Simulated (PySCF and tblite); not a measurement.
The numbers below are computed, except where a source is named.
4 constitutional isomers of C₄H₁₀O:

```json
{"isomer": "A", "SMILES": "[CH3:1][CH2:2][CH2:3][O:4][CH3:5]"}
{"isomer": "B", "SMILES": "[CH3:1][O:2][CH:3]([CH3:4])[CH3:5]"}
{"isomer": "C", "SMILES": "[CH3:1][CH2:2][O:3][CH2:4][CH3:5]"}
{"isomer": "D", "SMILES": "[CH3:1][CH2:2][CH2:3][CH2:4][OH:5]"}
```

Protocol: conformer search, at most 6 conformers an isomer, GFN2-xTB geometries, energies PBE0/def2-TZVP (IEF-PCM, chloroform) (D3(BJ) added where defined), weights at 298.15 K with GFN2-xTB thermal terms. Programs: PySCF with density fitting and tblite.

Q: Rank the isomers by free energy at 298.15 K.

A: 
```csv
isomer,ΔG (kcal/mol),"ΔE, lowest conformer",conformers,largest weight %,rms dipole (D)
D,0.0,0.0,6,33,1.98
C,7.0,6.6,3,76,1.38
B,7.3,7.5,2,98,1.49
A,9.5,9.7,5,50,1.38
```

At least one structure keeps an imaginary mode at the tight-binding level. The cap on conformers cut off some of the population, so the set may be incomplete.

Run time: the run behind this (15 atoms in its input) needed 6.5 min of wall time on one thread of Intel Xeon 6975P-C, with a peak memory of 0.82 GiB. The host was shared with other jobs.
